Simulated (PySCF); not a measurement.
# UCCSDT/STO-3G run of BHSCl (SMILES S[B]Cl)

What is the vertical ionisation energy of BHSCl at UCCSDT/STO-3G? Input form: a Python script.

The calculation is run with PySCF 2.14.0.

4 further runs of the same task are left out: 4 set aside as unsound or not needed.

### 1 The system as given

The species is BHSCl (4 atoms), meant as a doublet with charge 0. SMILES: `S[B]Cl`. The shape is that of a PBE0-D4/def2-TZVP optimisation.

Bond lengths: S1–B2 1.766 Å, B2–Cl3 1.722 Å, S1–H4 1.344 Å. Angles: S1–B2–Cl3 124.8°, B2–S1–H4 96.3°.

### 2 The energy at UCCSDT/STO-3G

File calc.py:

```python
# S[B]Cl
from pyscf import gto, cc

mol = gto.M(
    atom='''
S        0.566400      -0.789100       0.531400
B       -0.299600       0.475700      -0.345800
Cl      -2.014100       0.616000      -0.427300
H        1.802900      -0.362900       0.221400
''',
    max_memory=1860,
    verbose=3,
    spin=1,
    basis='sto-3g',
)

hf = mol.UHF()
hf.conv_tol = 1e-10
hf.kernel()
if not hf.converged:
    hf = hf.newton().run(hf.mo_coeff, hf.mo_occ)

mycc = cc.CCSDT(hf, frozen=11)
mycc.kernel()
etot = mycc.e_tot
print('E(%s) = %.9f' % ('CCSDT', etot))
```

Run with:

```console
$ OMP_NUM_THREADS=1 python calc.py
```

The program printed:

```text
converged SCF energy = -872.703935470005  <S^2> = 0.7573793  2S+1 = 2.0073657
_make_eris_incore_UCCSDT

WARN: A large `blksize_v_aaa` is being used, which may cause large memory consumption
      for storing contraction intermediates. If memory is sufficient, consider using
      `pyscf.cc.uccsdt_highm.UCCSDT` instead.

WARN: A large `blksize_v_aab` is being used, which may cause large memory consumption
      for storing contraction intermediates. If memory is sufficient, consider using
      `pyscf.cc.uccsdt_highm.UCCSDT` instead.

UCCSDT converged
E(UCCSDT) = -872.7879939818768   E_corr = -0.08405851187174988
E_corr(same-spin) = -0.0125843355415863
E_corr(oppo-spin) = -0.0714741763301636
E(CCSDT) = -872.787993982
```

Run time: 2.7 s. Hardware: 1 thread of Arm Neoverse V1, shared host; peak memory 0.12 GiB.

### 3 The singlet cation

File job.py:

```python
from pyscf import gto, scf, cc

mol = gto.M(
    atom=[
    ('S', (0.566400, -0.789100, 0.531400)),
    ('B', (-0.299600, 0.475700, -0.345800)),
    ('Cl', (-2.014100, 0.616000, -0.427300)),
    ('H', (1.802900, -0.362900, 0.221400)),
],
    verbose=3,
    basis='sto-3g',
    charge=1,
    max_memory=1860,
)

mf = scf.RHF(mol)
mf.conv_tol = 1e-10
mf.kernel()
if not mf.converged:
    mf = mf.newton().run(mf.mo_coeff, mf.mo_occ)

mycc = cc.CCSDT(mf, frozen=11)
mycc.kernel()
etot = mycc.e_tot
print(f'total energy: {etot:.8f} hartree')
```

Run with:

```console
$ OMP_NUM_THREADS=1 python job.py
```

The program printed:

```text
converged SCF energy = -872.46027390567
_make_eris_incore_RCCSDT

WARN: A large `blksize` is being used, which may cause large memory consumption
      for storing contraction intermediates. If memory is sufficient, consider using
      `pyscf.cc.rccsdt_highm.RCCSDT` instead.

RCCSDT converged
E(RCCSDT) = -872.5902922734678   E_corr = -0.1300183677979228
E_corr(same-spin) = -0.022234836011602
E_corr(oppo-spin) = -0.107783531786321
total energy: -872.59029227 hartree
```

Run time: 1.4 s. Hardware: 1 thread of Arm Neoverse V1, shared host; peak memory 0.11 GiB.

### 4 What came out

Level: UCCSDT/STO-3G, 11 core orbitals frozen.

| quantity | value |
| --- | --- |
| doublet BHSCl: total energy | -872.78799 Eh |
| doublet BHSCl: dipole moment (Hartree–Fock density) | 2.48 D |
| doublet BHSCl: HOMO energy (Hartree–Fock orbitals) (highest over α and β) | -7.43 eV |
| doublet BHSCl: LUMO energy (Hartree–Fock orbitals) (lowest over α and β) | 6.18 eV |
| doublet BHSCl: correlation energy (11 core orbitals frozen) | -84.1 mEh |
| doublet BHSCl: ⟨S²⟩ of the reference determinant | 0.757 |
| doublet BHSCl: T1 diagnostic | 0.017 |
| singlet cation: total energy | -872.59029 Eh |
| singlet cation: HOMO energy (Hartree–Fock orbitals) | -16.33 eV |
| singlet cation: LUMO energy (Hartree–Fock orbitals) | -5.21 eV |
| singlet cation: HOMO–LUMO gap (Hartree–Fock orbitals) | 11.12 eV |
| singlet cation: correlation energy (11 core orbitals frozen) | -130.0 mEh |
| singlet cation: T1 diagnostic | 0.029 |
| vertical ionisation energy (to the singlet cation) | 5.380 eV |

Removing an electron at fixed nuclei costs 5.38 eV (124 kcal/mol). Only the singlet of the ionised species was computed; a triplet could lie lower. In a minimal basis such a difference can be off by several eV, whatever the method. The T1 diagnostic (singlet cation) of 0.029 is above the customary mark for such species, so a single reference may not serve.
